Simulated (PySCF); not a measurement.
Ligand series Pt(CO)3L. All species are isolated molecules in the gas phase. One relaxed conformer stands for each flexible species; it need not be the lowest. Multiplicities are imposed; where one is given, others were not computed. Strings in code marks are SMILES.

Calculation: PySCF with PBE-D3(BJ)/def2-TZVP // TPSS-D3(BJ)/def2-SVP. 

| species | HOMO (eV) | LUMO (eV) |
|---|---|---|
| L = CO ([Pt(CO)4]) | -6.70 | -2.27 |
| L = H2O | -6.56 | -3.60 |
| L = CNH ([Pt(CO)3(CNH)]) | -6.04 | -1.80 |
| L = S(CH3)2 ([Pt(CO)3(S(CH3)2)]) | -5.46 | -2.61 |
| ligand removed ([Pt(CO)3]) | -6.74 | -3.78 |
| free ligand C2H4 | -6.71 | -1.02 |
| free ligand H2S | -6.18 | -0.51 |
| free ligand N(CH3)3 (`CN(C)C`) | -4.76 | – |
